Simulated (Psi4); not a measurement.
**BH2ClO (SMILES OBCl): PBE/6-31G(d) (spherical functions, ints tolerance 1e-08, sweep point 4)**

Aim: the vertical singlet–triplet gap of BH2ClO at PBE/6-31G* (spherical functions, ints tolerance 1e-08, sweep point 4), from 2 runs. 

Program for the calculation: Psi4 1.11.

16 further runs of the same task are left out: 10 that didn't finish, 6 set aside as unsound or not needed. Runs told in other sessions of the task aren't counted.

### 1 The structure to begin with

BH2ClO: 5 atoms, total charge 0, spin state singlet. SMILES: `OBCl`. Geometry: relaxed at PBE0-D4/def2-TZVP. This is one conformer, not always the lowest.

Bond lengths: O1–B2 1.340 Å, B2–Cl3 1.766 Å, O1–H4 0.963 Å, B2–H5 1.189 Å. Angles: O1–B2–Cl3 121.0°, O1–B2–H5 119.8°, Cl3–B2–H5 119.2°, B2–O1–H4 113.9°.

### 2 The energy at PBE/6-31G(d) (spherical functions, ints tolerance 1e-08, sweep point 4)

File bclh2o.inp:

```
memory 1.6 GB

molecule {
  O     -1.63140056    -1.16898458    -0.00548021
  B      0.71620620    -0.25927042     0.26059323
  Cl     1.49023802     2.82703028    -0.74700874
  H     -2.79244829     0.00226767    -0.77422079
  H      2.31170197    -1.54031576     1.18788184
  units bohr
  symmetry c1
}

set {
  basis 6-31G*
  puream true
  scf_type direct
  dft_radial_points 99
  dft_spherical_points 590
  ints_tolerance 1e-08
  maxiter 60
}

E = energy("pbe")
```

Launch:

```console
psi4 bclh2o.inp bclh2o.out -n 1
```

bclh2o.out:

```text
[...]
  Running in c1 symmetry.
[...]
  Nuclear repulsion =   84.721670250700868
[...]
  Multiplicity = 1
[...]
  Nalpha       = 16
  Nbeta        = 16
[...]
    Number of basis functions: 50
[...]
   @DF-RKS iter   1:  -561.05062884216807   -1.14588e-01   1.27472e-02 DIIS/ADIIS
[...]
   @RKS iter  13:  -561.22216632645109   -3.84159e-09   3.06266e-07 DIIS
[...]
    Orbital Energies [Eh]
    ---------------------
    Doubly Occupied:
       1A   -100.656810     2A    -18.810711     3A     -9.173763
       4A     -6.995599     5A     -6.990029     6A     -6.988225
       7A     -6.567519     8A     -0.969432     9A     -0.761501
      10A     -0.535928    11A     -0.424947    12A     -0.383783
      13A     -0.349491    14A     -0.308815    15A     -0.290865
      16A     -0.277344
[...]
  @RKS Final Energy:  -561.22216632645109
   => Energetics <=
    Nuclear Repulsion Energy =             84.7216702507008677
    One-Electron Energy =                -941.5594520350168750
    Two-Electron Energy =                 336.9968718201492948
    DFT Exchange-Correlation Energy =     -41.3812563622843896
    Empirical Dispersion Energy =           0.0000000000000000
    VV10 Nonlocal Energy =                  0.0000000000000000
    Total Energy =                       -561.2221663264510880
[...]
 Multipole Moments:
 ------------------------------------------------------------------------------------
     Multipole            Electronic (a.u.)      Nuclear  (a.u.)        Total (a.u.)
 ------------------------------------------------------------------------------------
 L = 1.  Multiply by 2.5417464519 to convert [e a0] to [Debye]
 Dipole X            :          0.7917288           -1.3289311           -0.5372023
 Dipole Y            :          2.0294294           -2.0113007            0.0181286
 Dipole Z            :         -0.5873598            0.4375798           -0.1497800
 Magnitude           :                                                    0.5579866
[...]
```

It took 9.6 s on 1 thread of AMD EPYC 7B13 (Zen 3), shared host; peak memory 0.58 GiB.

### 3 The triplet, same level

File bclh2o.in:

```
memory 1.6 GB

molecule {
  0 3
  O     -1.63140056    -1.16898458    -0.00548021
  B      0.71620620    -0.25927042     0.26059323
  Cl     1.49023802     2.82703028    -0.74700874
  H     -2.79244829     0.00226767    -0.77422079
  H      2.31170197    -1.54031576     1.18788184
  units au
  symmetry c1
}

set {
  basis                6-31G*
  reference            uks
  puream               true
  scf_type             direct
  dft_radial_points    99
  dft_spherical_points 590
  ints_tolerance       1e-08
  maxiter              100
}

e = energy('pbe')
```

Launch:

```console
psi4 -n 1 bclh2o.in bclh2o.out
```

bclh2o.out:

```text
[...]
  Running in c1 symmetry.
[...]
  Nuclear repulsion =   84.721670250700868
[...]
  Multiplicity = 3
[...]
  Nalpha       = 17
  Nbeta        = 15
[...]
    Number of basis functions: 50
[...]
   @DF-UKS iter   1:  -560.63092753271224    3.05113e-01   1.61152e-02 ADIIS/DIIS
[...]
   @UKS iter  76:  -560.97865650194376   -8.41999e-09   1.05559e-07 DIIS
[...]
   @S^2 Observed:                2.002438505E+00
[...]
    Orbital Energies [Eh]
    ---------------------
    Alpha Occupied:
       1A   -100.705941     2A    -18.814112     3A     -9.219736
       4A     -7.044395     5A     -7.037679     6A     -7.032297
       7A     -6.508696     8A     -0.975544     9A     -0.796454
      10A     -0.536459    11A     -0.441683    12A     -0.394757
      13A     -0.366184    14A     -0.328470    15A     -0.321304
      16A     -0.309889    17A     -0.049681
    Alpha Virtual:
      18A      0.030960    19A      0.063740    20A      0.171911
      21A      0.185356    22A      0.318201    23A      0.369136
      24A      0.374163    25A      0.392611    26A      0.405804
[...]
  @UKS Final Energy:  -560.97865650194376
   => Energetics <=
    Nuclear Repulsion Energy =             84.7216702507008677
    One-Electron Energy =                -940.8791307795984267
    Two-Electron Energy =                 336.5342741804064417
    DFT Exchange-Correlation Energy =     -41.3554701534526856
    Empirical Dispersion Energy =           0.0000000000000000
    VV10 Nonlocal Energy =                  0.0000000000000000
    Total Energy =                       -560.9786565019437603
  UHF NO Occupations:
  HONO-2 :   15  A 1.9994065
  HONO-1 :   16  A 1.0000000
[...]
 Multipole Moments:
 ------------------------------------------------------------------------------------
     Multipole            Electronic (a.u.)      Nuclear  (a.u.)        Total (a.u.)
 ------------------------------------------------------------------------------------
 L = 1.  Multiply by 2.5417464519 to convert [e a0] to [Debye]
 Dipole X            :          0.8151341           -1.3289311           -0.5137970
 Dipole Y            :          2.4759711           -2.0113007            0.4646704
 Dipole Z            :         -0.7512896            0.4375798           -0.3137098
 Magnitude           :                                                    0.7604734
[...]
```

It took 56 s on 1 thread of AMD EPYC 7B13 (Zen 3), shared host; peak memory 0.58 GiB.

### 4 Summary of results

At PBE/6-31G* (spherical functions, ints tolerance 1e-08, sweep point 4):

| quantity | value |
| --- | --- |
| singlet: total energy | -561.22217 Eh |
| singlet: dipole moment | 1.42 D |
| singlet: HOMO energy | -7.55 eV |
| singlet: LUMO energy | -1.04 eV |
| singlet: HOMO–LUMO gap | 6.51 eV |
| triplet: total energy | -560.97866 Eh |
| triplet: dipole moment | 1.93 D |
| triplet: HOMO energy (highest over α and β) | -1.35 eV |
| triplet: ⟨S²⟩ | 2.002 |
| vertical energy of the triplet above the singlet | 6.626 eV |

In words: At this shape the triplet lies 6.63 eV (153 kcal/mol) above the singlet.
